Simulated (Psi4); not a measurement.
**C3H6O (propylene oxide) at DSD-PBEP86/def2-SVP (density fitting for correlation)**

What is the vertical singlet–triplet gap of C3H6O (propylene oxide) at DSD-PBEP86/def2-SVP (density fitting for correlation)? The job is set up through a Python script.

The results are computed with Psi4 1.11.

2 further runs of the same task are left out: 1 that didn't finish, 1 set aside as unsound or not needed.

## Step 1: The molecule

The species is C3H6O (10 atoms), meant as a singlet with charge 0. As SMILES, `CC1CO1`. The shape is that of a PBE0-D4/def2-TZVP optimisation.

Bond lengths: C1–C2 1.495 Å, C2–C3 1.459 Å, C2–O4 1.420 Å, C3–O4 1.418 Å, C1–H5 1.091 Å, C1–H6 1.093 Å, C1–H7 1.093 Å, C2–H8 1.090 Å, C3–H9 1.088 Å, C3–H10 1.087 Å. Some angles: C1–C2–C3 122.2°, C1–C2–O4 116.7°, C3–C2–O4 59.0°, C2–C3–O4 59.1°, C2–O4–C3 61.9°, C1–C2–H8 115.7°, C3–C2–H8 117.1°, O4–C2–H8 113.3°, C2–C1–H5 110.5°, C2–C1–H6 110.6°.

## Step 2: A single-point energy at DSD-PBEP86/def2-SVP (density fitting for correlation)

c3h6o.xyz

```xyz
10
C3H6O
C      0.210800     0.403200    -1.162600
C      0.448800    -0.233800     0.169000
C     -0.546800    -0.202400     1.234900
O     -0.330600    -1.380700     0.475800
H     -0.858600     0.462700    -1.372600
H      0.629100     1.412900    -1.185300
H      0.685000    -0.176600    -1.958300
H      1.492600    -0.328400     0.468200
H     -1.496300     0.297800     1.056000
H     -0.234000    -0.254600     2.274900
```

c3h6o.py

```python
import psi4

psi4.set_memory(1600000000)
psi4.set_num_threads(1)
psi4.set_output_file('psi4.out', False)

with open('c3h6o.xyz') as f:
    atoms = ''.join(f.readlines()[2:])
m = psi4.geometry('0 1\n' + atoms + 'symmetry c1')

psi4.set_options({
    'basis': 'def2-SVP',
    'puream': True,
    'e_convergence': 1e-09,
    'd_convergence': 1e-08,
    'scf_type': 'pk',
    'dft_radial_points': 99,
    'dft_spherical_points': 590,
    'num_frozen_docc': 4,
})

e, wfn = psi4.energy('DSD-PBEP86', return_wfn=True)
print('E =', round(e, 9))
```

Started as:

```
$ python c3h6o.py
```

psi4.out:

```text
[...]
  Running in c1 symmetry.
[...]
  Nuclear repulsion =  125.391482088641467
[...]
  Multiplicity = 1
[...]
  Nalpha       = 16
  Nbeta        = 16
[...]
    Number of basis functions: 86
[...]
   @RKS iter   1:  -192.14038877505632   -3.01329e-01   4.84296e-03 ADIIS/DIIS
[...]
   @RKS iter  11:  -192.23751775895394   -4.66116e-12   7.07803e-09 DIIS
[...]
    Orbital Energies [Eh]
    ---------------------
    Doubly Occupied:
       1A    -20.061067     2A    -10.917580     3A    -10.912583
       4A    -10.862240     5A     -1.292906     6A     -0.918655
       7A     -0.816601     8A     -0.738762     9A     -0.639440
      10A     -0.590783    11A     -0.538481    12A     -0.513489
      13A     -0.480800    14A     -0.470115    15A     -0.395099
      16A     -0.385206
[...]
  @RKS Final Energy:  -192.23751775895394
   => Energetics <=
    Nuclear Repulsion Energy =            125.3914820886414674
    One-Electron Energy =                -508.6653347526102493
    Two-Electron Energy =                 198.7618870318941049
    DFT Exchange-Correlation Energy =      -7.7255521268792569
    Empirical Dispersion Energy =           0.0000000000000000
    VV10 Nonlocal Energy =                  0.0000000000000000
    Total Energy =                       -192.2375177589539419
[...]
 Multipole Moments:
 ------------------------------------------------------------------------------------
     Multipole            Electronic (a.u.)      Nuclear  (a.u.)        Total (a.u.)
 ------------------------------------------------------------------------------------
 L = 1.  Multiply by 2.5417464519 to convert [e a0] to [Debye]
 Dipole X            :         -0.3472070            0.5629012            0.2156942
 Dipole Y            :         -2.5096141            3.3609665            0.8513524
 Dipole Z            :          1.6827870           -1.6188762            0.0639107
 Magnitude           :                                                    0.8805734
[...]
```

On the terminal:

```text
E = -192.556465809
```

It took 22 s on 1 thread of Intel Xeon at 2.70GHz, shared host; peak memory 0.94 GiB.

## Step 3: The triplet, same level

job.py

```python
import psi4

psi4.set_memory(1600000000)
psi4.set_num_threads(1)
psi4.set_output_file('psi4.out', False)

geom = psi4.geometry("""
0 3
C      0.210800     0.403200    -1.162600
C      0.448800    -0.233800     0.169000
C     -0.546800    -0.202400     1.234900
O     -0.330600    -1.380700     0.475800
H     -0.858600     0.462700    -1.372600
H      0.629100     1.412900    -1.185300
H      0.685000    -0.176600    -1.958300
H      1.492600    -0.328400     0.468200
H     -1.496300     0.297800     1.056000
H     -0.234000    -0.254600     2.274900
symmetry c1
no_reorient
no_com
""")

options = {'basis': 'def2-SVP', 'reference': 'uks', 'puream': True, 'e_convergence': 1e-09, 'd_convergence': 1e-08, 'scf_type': 'pk', 'dft_radial_points': 99, 'dft_spherical_points': 590, 'num_frozen_docc': 4, 'maxiter': 100}
psi4.set_options(options)

e_tot, wfn = psi4.energy("DSD-PBEP86", molecule=geom, return_wfn=True)
print(f'DSD-PBEP86 energy: {e_tot:.10f} Eh')
```

Started as:

```
$ python job.py
```

psi4.out:

```text
[...]
  Running in c1 symmetry.
[...]
  Nuclear repulsion =  125.391482088641496
[...]
  Multiplicity = 3
[...]
  Nalpha       = 17
  Nbeta        = 15
[...]
    Number of basis functions: 86
[...]
   @UKS iter   1:  -191.79976822261992    3.92919e-02   5.09948e-03 DIIS/ADIIS
[...]
   @UKS iter  25:  -191.93901059088168   -1.91278e-11   9.73906e-09 DIIS
[...]
   @S^2 Observed:                2.010601882E+00
[...]
    Orbital Energies [Eh]
    ---------------------
    Alpha Occupied:
       1A    -20.187605     2A    -10.910559     3A    -10.877458
       4A    -10.858327     5A     -1.413953     6A     -0.945021
       7A     -0.853297     8A     -0.774834     9A     -0.712500
      10A     -0.642859    11A     -0.597708    12A     -0.545706
      13A     -0.517810    14A     -0.492285    15A     -0.470858
      16A     -0.427298    17A     -0.052606
    Alpha Virtual:
      18A      0.139432    19A      0.166360    20A      0.182157
      21A      0.198900    22A      0.220018    23A      0.223649
      24A      0.244348    25A      0.335548    26A      0.421533
[...]
  @UKS Final Energy:  -191.93901059088168
   => Energetics <=
    Nuclear Repulsion Energy =            125.3914820886414958
    One-Electron Energy =                -507.7260387492005975
    Two-Electron Energy =                 198.1205876346172658
    DFT Exchange-Correlation Energy =      -7.7250415649398665
    Empirical Dispersion Energy =           0.0000000000000000
    VV10 Nonlocal Energy =                  0.0000000000000000
    Total Energy =                       -191.9390105908816793
[...]
 Multipole Moments:
 ------------------------------------------------------------------------------------
     Multipole            Electronic (a.u.)      Nuclear  (a.u.)        Total (a.u.)
 ------------------------------------------------------------------------------------
 L = 1.  Multiply by 2.5417464519 to convert [e a0] to [Debye]
 Dipole X            :          3.8462904           -3.3073987            0.5388917
 Dipole Y            :         18.6344312          -18.5756299            0.0588013
 Dipole Z            :         -9.1888937            8.5738764           -0.6150173
 Magnitude           :                                                    0.8198220
[...]
```

Standard output:

```text
DSD-PBEP86 energy: -192.2418411710 Eh
```

Run time: 60 s. Hardware: 1 thread of Intel Xeon at 2.70GHz, shared host; peak memory 0.95 GiB.

## Step 4: Results

Level: DSD-PBEP86/def2-SVP (density fitting for correlation), 4 core orbitals frozen.

| quantity | value |
| --- | --- |
| singlet: total energy | -192.55647 Eh |
| singlet: HOMO energy (SCF part's orbitals) | -10.48 eV |
| singlet: LUMO energy (SCF part's orbitals) | 3.92 eV |
| singlet: HOMO–LUMO gap (SCF part's orbitals) | 14.40 eV |
| triplet: total energy | -192.24184 Eh |
| triplet: HOMO energy (SCF part's orbitals) (highest over α and β) | -1.43 eV |
| triplet: LUMO energy (SCF part's orbitals) (lowest over α and β) | -1.11 eV |
| triplet: ⟨S²⟩ | 2.011 |
| vertical energy of the triplet above the singlet | 8.561 eV |

**Reading.** At this shape the triplet lies 8.56 eV (826 kJ/mol) above the singlet.
